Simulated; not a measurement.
The input, for the program:

```yaml
crystal:
  periodic: [false, false, false]
  atoms:
    - {symbol: Sb, position_ang: [0.000000, -0.019283, 0.000000]}
    - {symbol: H, position_ang: [0.000000, 1.164716, -1.206951]}
    - {symbol: H, position_ang: [0.000000, 1.164716, 1.206951]}
basis:
  gaussian: {orbitals: def2-SVP}
total_charge: 1
magnetization: {spin_polarized: false, initial_magnetization: 2}
correlation: {method: sc_nevpt2, electrons: outside_noble_gas, active_space: {window: {electrons: 2, orbitals: 3}, states: [{multiplicity: 3, weights: [1, 1, 1, 0.5]}], root: 2}}
```

```sh
$ dft run in.yaml --threads 1 --pin off --events-out ev --progress --plain --max-ram 2393MiB
```

The program prints:

```
769 factors; integrals over basis functions are off by at most 1.6e-7 eV
mean field evaluation 1: about -6531.6448 eV, gradient 7.2e0 eV
mean field evaluation 2: about -6531.6782 eV, gradient 7.2e0 eV
mean field evaluation 4: about -6532.1011 eV, gradient 7.8e-1 eV
mean field evaluation 8: about -6532.1105 eV, gradient 3.9e-3 eV
mean field -6532.11045442 eV, -240.0506315766 hartree, gradient 2.0e-6 eV, S^2 2.000000; 0 other end points of the search recorded, 0 dependent functions left out
reference -6532.11045442 eV, -240.0506315766 hartree; 13, 11 occupied and 23, 25 virtual orbitals, 769 factors
Error: 4 states are sought, and the space of determinants holds 3 states of this symmetry and spin
```

The run gave no result to rely on (stopped by an error).

Ran on 1 thread of Arm Neoverse V1, shared host: 0.52 s wall, 0.08 GiB peak host memory.
